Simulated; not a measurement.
Reactions of C5H8, SMILES `C=C/C=C\C`.

Computed with an electronic-structure code on PBE0-D4/def2-TZVP structures; ΔE is electronic, products minus reactants. CCSD(T)/CBS is the MP2 limit (def2-TZVPP, def2-QZVPP) plus CCSD(T) − MP2 in def2-TZVPP, frozen cores. This one scheme is used for every species. Double bonds are as drawn, so ΔE can hold a change between cis and trans. DFT in def2-TZVPP. One conformer a species, not always the lowest.

| reaction | RPA@PBE/def2-TZVPP (eV) | CCSD(T)/CBS(def2) (eV) |
| --- | --- | --- |
| `C=C/C=C\C` → `C=C=C(C)C` | 0.48 | 0.50 |
| `C=C/C=C\C` + CH₄ → `C/C=C\C` + `C=C` | 0.33 | 0.36 |
| `C=C/C=C\C` + `C#N` → `C/C=C\C#N` + `C=C` | -0.14 | -0.14 |
| `C=C/C=C\C` → `C=C=CCC` | 0.58 | 0.61 |
| `C=C/C=C\C` → `C1=CCCC1` | -0.60 | -0.57 |

Largest T1 diagnostic: 0.014, for `C#N`.

Wall times of runs on species here: PBE0-D4/def2-TZVP vibrational analysis (9 runs), 1.7 s to 2.8 min each. They ran on 2 to 4 threads of various AMD EPYC and Arm Neoverse processors (where recorded). Some shared hosts; development build.
